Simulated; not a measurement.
The gradient vanishes at this geometry of BeCl2 (point group D∞h).

```xyz
3

Be     0.0000     0.0000    -0.0004
Cl     1.8095     0.0000     0.0003
Cl    -1.8095     0.0000     0.0003
```
Charge 0, spin multiplicity 1.

Question: Minimum or saddle, according to PBE/def2-TZVP, restricted?

Answer: Minimum. Modes (cm⁻¹): 234, 234, 386, 1112.
